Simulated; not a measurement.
## Work function of the (100) face (one termination) of rock-salt TiC at several levels of theory

No measured value is used here.

| level (code) | value (eV) |
|---|---|
| PBE | 4.53 |
| PBEsol | 4.61 |
| r²SCAN | 4.60 |

Computed faces are unreconstructed. Each level is taken at its own relaxed cell. The program's density-functional and Hartree–Fock values are scalar-relativistic unless marked +SOC, with PAW data made under PBE.

The program is a quantum-chemistry and plane-wave code.
